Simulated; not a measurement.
The input, for the program:

```yaml
crystal:
  periodic: [false, false, false]
  atoms:
    - {symbol: W, position_ang: [0.000000, 0.000000, 0.000000]}
    - {symbol: S, position_ang: [0.000000, 0.000000, 2.048814]}
basis:
  gaussian: {orbitals: def2-mTZVP}
correlation: {active_space: {window: {electrons: 4, orbitals: 4}}}
accuracy: high
magnetization: {spin_polarized: true, initial_magnetization: 2}
```

```sh
$ dft run in.yaml --threads 1 --pin off --events-out ev --progress --plain --max-ram 2393MiB
```

(1) One thing in this input was set wrong on purpose, beside settings that are merely unusual. What is the gravest fault, and what does the program do?

Answers

(1) Active space on unrestricted orbitals. How the run ends: refused.
```
Error: invalid value for `correlation.active_space`: it starts from restricted Hartree–Fock orbitals; set hamiltonian.xc: hf without magnetization.spin_polarized
```

Cost: the run behind this (2 atoms in its input) lasted 0.03 s of wall time on one thread of Arm Neoverse V1. The host was shared with other jobs. The program was a development build.
